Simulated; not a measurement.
Si2N2O in space group Cmc2_1 (No. 36; Si on 8b, N on 8b, O on 4a), the unnamed program at the PBE level (PAW), all energies at zero smearing, with the estimated change up to a 700 eV cutoff added, with one set of potentials and settings (totals compare only within such a set). Cell of 10 atoms (4 Si, 4 N, 2 O): -5225.347 eV.

```json
[
 {"element": "Si", "reference phase": "Fd-3m, 2 atoms in the cell", "E (eV/atom)": "-635.8114"},
 {"element": "N", "reference phase": "Pa-3, 8 atoms in the cell", "E (eV/atom)": "-384.0342"},
 {"element": "O", "reference phase": "C2/m, 4 atoms in the cell, spin-polarised", "E (eV/atom)": "-565.0042"}
]
```

Formation energy per atom, worked out: (-5225.347 − 4×(-635.8114) − 4×(-384.0342) − 2×(-565.0042))/10 = -1.596 eV/atom (-154 kJ per mol of atoms), at 0 K, without zero-point energy or fitted corrections.

Measured, for comparison: ΔH_f (eV/atom) -1.96 [room temperature; 298 K; as given in McBride, Gordon, Reno, NASA TM-4513 (1993)] against -1.60. The calculation is for a static lattice.

The first step of the workflow began from a Materials Project structure, measured or hypothetical; the Crystallography Open Database files this formula in space group No. 36, but the cells were not matched. Whether it is the stable phase at ambient conditions was not checked. The PBE relaxation kept the symmetry of its start; its stability against distortions is not shown here. The references are the lowest solids computed at this level, not always the standard phases (solids in place of the gases).

Potentials: the earlier of the program's two PAW sets.
